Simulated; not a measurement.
Input:
A basis named .json is the Basis Set Exchange file of that set.

Input:
```yaml
crystal:
  periodic: [false, false, false]
  atoms:
    - {symbol: S, position_ang: [0.10491123, -0.00079548, 0.04460729]}
    - {symbol: H, position_ang: [-0.32425306, 0.99411402, -0.77358955]}
    - {symbol: H, position_ang: [-0.34497428, -0.99733403, -0.76036906]}
    - {symbol: H, position_ang: [-1.00935239, 0.01594770, 0.82024201]}
basis:
  gaussian:
    orbitals: cc-pV_D+d_Z.json
total_charge: 1
magnetization: {spin_polarized: false}
correlation: {method: ccsdt_q, electrons: outside_noble_gas}
```

### Question
Which total energy does the run end on?

### Answer
-399.15923 Eh (CCSDT(Q)/cc-pV(D+d)Z). The basis has 38 functions.
